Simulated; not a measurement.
Born–Oppenheimer molecular dynamics of BH4NO (7 atoms, charge 0, multiplicity 1). It starts from a relaxed structure.

The calculation used an electronic-structure code, RKS PBE0/def2-SVP.

* ensemble: NVT, Nosé–Hoover chain
* time step: 0.5 fs
* steps asked: 100
* set temperature: 500 K
* thermostat: time constant 100 fs, chain length 3 (defaults)
* seed: 952484

Frames 0.5 fs apart, positions in Å, forces in eV/Å.

Velocities at 10 fs (Å/ps):

```
B -5.88 -1.04 -0.61
N 2.02 3.33 -0.19
H -16.32 -7.62 15.37
H 24.93 -21.26 2.54
H -0.30 -2.41 10.99
O 1.46 0.42 -0.48
H 3.54 -10.56 -12.12
```

```xyz
7
Properties=species:S:1:pos:R:3:forces:R:3 time_fs=10 energy_less_start_eV=0.185 T=216
B 0.006 -0.053 0.044 -0.76 0.08 -0.14
N -0.026 -0.009 1.483 0.54 -0.66 -0.14
H -0.765 -0.267 2.162 0.52 0.19 -0.95
H 0.910 -0.105 1.906 -0.77 0.34 -0.14
H 1.046 0.239 -0.530 -0.18 -0.12 0.28
O -1.065 -0.346 -0.805 1.38 0.34 0.96
H -1.766 -0.716 -0.278 -0.73 -0.16 0.15
7
Properties=species:S:1:pos:R:3:forces:R:3 time_fs=10.5 energy_less_start_eV=0.210 T=179
B 0.003 -0.053 0.043 -0.65 0.10 -0.07
N -0.025 -0.007 1.483 0.56 -0.82 0.31
H -0.772 -0.271 2.168 0.86 0.30 -1.23
H 0.921 -0.115 1.907 -1.17 0.39 -0.32
H 1.046 0.237 -0.524 -0.17 -0.11 0.24
O -1.064 -0.346 -0.805 1.34 0.34 0.87
H -1.766 -0.722 -0.284 -0.77 -0.18 0.18
7
Properties=species:S:1:pos:R:3:forces:R:3 time_fs=11 energy_less_start_eV=0.231 T=147
B 0.000 -0.054 0.043 -0.54 0.11 0.03
N -0.024 -0.006 1.483 0.57 -0.95 0.61
H -0.778 -0.273 2.172 1.08 0.37 -1.40
H 0.930 -0.125 1.908 -1.45 0.43 -0.43
H 1.045 0.236 -0.518 -0.15 -0.10 0.20
O -1.063 -0.345 -0.805 1.21 0.29 0.83
H -1.767 -0.727 -0.290 -0.72 -0.15 0.16
7
Properties=species:S:1:pos:R:3:forces:R:3 time_fs=11.5 energy_less_start_eV=0.241 T=132
B -0.003 -0.054 0.043 -0.42 0.13 0.14
N -0.023 -0.005 1.483 0.56 -1.03 0.75
H -0.781 -0.275 2.172 1.19 0.41 -1.46
H 0.935 -0.133 1.907 -1.60 0.46 -0.49
H 1.044 0.234 -0.511 -0.12 -0.09 0.15
O -1.062 -0.345 -0.805 0.99 0.20 0.84
H -1.769 -0.734 -0.295 -0.60 -0.08 0.08
7
Properties=species:S:1:pos:R:3:forces:R:3 time_fs=12 energy_less_start_eV=0.236 T=139
B -0.007 -0.054 0.042 -0.31 0.15 0.26
N -0.021 -0.004 1.483 0.52 -1.05 0.72
H -0.781 -0.276 2.169 1.19 0.40 -1.42
H 0.937 -0.140 1.905 -1.61 0.47 -0.49
H 1.043 0.232 -0.504 -0.09 -0.07 0.09
O -1.061 -0.345 -0.805 0.71 0.08 0.86
H -1.773 -0.740 -0.299 -0.41 0.02 -0.03
7
Properties=species:S:1:pos:R:3:forces:R:3 time_fs=12.5 energy_less_start_eV=0.218 T=167
B -0.010 -0.055 0.042 -0.19 0.16 0.40
N -0.020 -0.003 1.483 0.46 -1.02 0.53
H -0.778 -0.277 2.162 1.07 0.36 -1.28
H 0.934 -0.146 1.902 -1.49 0.47 -0.44
H 1.041 0.230 -0.496 -0.06 -0.06 0.03
O -1.059 -0.344 -0.805 0.40 -0.06 0.90
H -1.778 -0.747 -0.304 -0.20 0.14 -0.15
7
Properties=species:S:1:pos:R:3:forces:R:3 time_fs=13 energy_less_start_eV=0.192 T=206
B -0.014 -0.055 0.042 -0.06 0.19 0.54
N -0.018 -0.002 1.484 0.38 -0.94 0.19
H -0.772 -0.276 2.152 0.83 0.28 -1.04
H 0.928 -0.151 1.898 -1.22 0.45 -0.33
H 1.039 0.227 -0.489 -0.02 -0.04 -0.03
O -1.058 -0.344 -0.804 0.08 -0.20 0.92
H -1.784 -0.753 -0.310 0.01 0.26 -0.27
7
Properties=species:S:1:pos:R:3:forces:R:3 time_fs=13.5 energy_less_start_eV=0.168 T=242
B -0.017 -0.056 0.042 0.07 0.21 0.68
N -0.017 -0.001 1.484 0.27 -0.79 -0.29
H -0.765 -0.274 2.140 0.48 0.17 -0.70
H 0.919 -0.155 1.893 -0.83 0.41 -0.16
H 1.037 0.225 -0.481 0.02 -0.03 -0.09
O -1.056 -0.344 -0.804 -0.21 -0.33 0.92
H -1.790 -0.758 -0.316 0.20 0.37 -0.36
7
Properties=species:S:1:pos:R:3:forces:R:3 time_fs=14 energy_less_start_eV=0.155 T=262
B -0.021 -0.056 0.042 0.21 0.23 0.82
N -0.015 -0.001 1.485 0.14 -0.59 -0.89
H -0.757 -0.272 2.126 0.04 0.01 -0.29
H 0.909 -0.158 1.888 -0.32 0.34 0.05
H 1.036 0.222 -0.474 0.06 -0.01 -0.15
O -1.055 -0.343 -0.803 -0.46 -0.43 0.88
H -1.795 -0.763 -0.323 0.34 0.45 -0.42
7
Properties=species:S:1:pos:R:3:forces:R:3 time_fs=14.5 energy_less_start_eV=0.160 T=254
B -0.024 -0.056 0.042 0.36 0.26 0.93
N -0.013 0.000 1.485 0.00 -0.35 -1.55
H -0.748 -0.270 2.112 -0.47 -0.16 0.17
H 0.897 -0.160 1.883 0.26 0.25 0.29
H 1.034 0.220 -0.467 0.09 0.00 -0.20
O -1.053 -0.343 -0.802 -0.66 -0.50 0.80
H -1.799 -0.766 -0.330 0.42 0.50 -0.43
7
Properties=species:S:1:pos:R:3:forces:R:3 time_fs=15 energy_less_start_eV=0.182 T=222
B -0.027 -0.056 0.043 0.52 0.29 1.03
N -0.012 0.000 1.485 -0.16 -0.10 -2.20
H -0.741 -0.269 2.098 -0.97 -0.33 0.62
H 0.886 -0.162 1.878 0.85 0.16 0.53
H 1.033 0.217 -0.461 0.11 0.01 -0.25
O -1.052 -0.343 -0.801 -0.78 -0.53 0.68
H -1.802 -0.768 -0.339 0.44 0.51 -0.41
7
Properties=species:S:1:pos:R:3:forces:R:3 time_fs=15.5 energy_less_start_eV=0.211 T=179
B -0.031 -0.056 0.044 0.68 0.31 1.09
N -0.010 0.000 1.484 -0.32 0.12 -2.72
H -0.736 -0.268 2.085 -1.39 -0.48 0.98
H 0.877 -0.163 1.875 1.37 0.08 0.74
H 1.031 0.215 -0.455 0.12 0.02 -0.29
O -1.051 -0.343 -0.800 -0.83 -0.53 0.53
H -1.804 -0.770 -0.349 0.39 0.48 -0.34
```

Of the whole run (50 fs, mean temperature of the second half 285 K): The conserved energy stayed within 0.43 meV per atom of its start (net change 0.2 meV per atom), so the integration is sound. The mean temperature of the second half is 43 % below the set value. A run of 0.05 ps of so small a system gives no equilibrium averages.

The run took 2.2 min on 1 thread of Arm Neoverse V1, with other jobs on the host, peak memory 0.1 GiB.
